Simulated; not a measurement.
**Tetradymite Bi2Te3: equilibrium volume per atom by level of theory**

No measured value is used here.

| level (code) | value (Å³/atom) |
|---|---|
| LDA | [?] |
| PBE | 36.66 |
| rVV10 | 36.17 |
| PBE0-D4 | 33.22 |

Q: Some entries are withheld; supply them.

A: 
- LDA, value (Å³/atom): 32.68

Density-functional levels without +SOC have no spin–orbit coupling. LDA: LDA has no dispersion term either, though it tends to give short spacings of layers, chains or molecules. PBE: for a layered or molecular solid the relaxed cell lies over 5 % above the published volume, where the minimum can be shallow. PBE: the cell comes from a level without a dispersion term, which matters for the spacing of layers, chains or molecules. Cutoffs and k meshes differ between the levels. The program's density-functional and Hartree–Fock values are scalar-relativistic unless marked +SOC, with PAW data made under PBE.
